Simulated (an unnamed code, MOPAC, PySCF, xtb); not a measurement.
Noncovalent pair: H2O (SMILES O) (first 3 atoms) with ClF (SMILES FCl); geometry from B3LYP-D3(BJ)/def2-TZVP, rigid monomers moved along the line of their centres of mass till O1···Cl5 is 2.82 Å.
(charge 0, multiplicity 1):
```xyz
5

O     -0.329     0.464     0.027
H     -0.715    -0.333    -0.355
H      0.547     0.550    -0.368
F      0.448    -0.582     4.320
Cl     0.144    -0.172     2.730
```

Interaction energies are E(AB) − E(A) − E(B) at the monomers' geometry in the complex; basis-set methods are counterpoise corrected. Rows marked so take none.

Correlated levels freeze the cores. CBS: X⁻³ extrapolation of the correlation energy, Hartree–Fock from the larger set. Rows in 6-31G*, STO-3G carry no dispersion term and start afresh at each structure (6-31G* with six Cartesian d functions). MP2/6-31G* freezes PySCF's default core. The state that AM1, PM6 reach isn't checked.

The values were computed with the unnamed code (Gaussian orbitals); MOPAC for AM1, PM6 (differences of heats of formation); PySCF for 6-31G* rows, STO-3G rows, the dispersion terms; xtb for the GFN methods. Values without a source in brackets are computed.

```
level                                                                 interaction energy (kcal/mol)
--------------------------------------------------------------------  -----------------------------
GFN-FF                                                                                        -3.20
AM1                                                                                           -0.10
PM6                                                                                           -2.88
HF/STO-3G (no counterpoise)                                                                    0.25
B3LYP/6-31G*                                                                                  -5.37
PBE0-D4/def2-TZVPPD                                                                           -5.40
MP2/6-31G*                                                                                    -4.52
SCS-MP2/aug-cc-pV(Q+d)Z                                                                         ___
MP2/CBS(aug-cc-pV(T+d)Z, aug-cc-pV(Q+d)Z) + ΔCCSD(T)/aug-cc-pV(T+d)Z                            ___
```

Problem. Complete the blanks.

Solution. 
- SCS-MP2/aug-cc-pV(Q+d)Z, interaction energy (kcal/mol): -4.31
- MP2/CBS(aug-cc-pV(T+d)Z, aug-cc-pV(Q+d)Z) + ΔCCSD(T)/aug-cc-pV(T+d)Z, interaction energy (kcal/mol): -4.71

The unnamed code is a first-principles code.
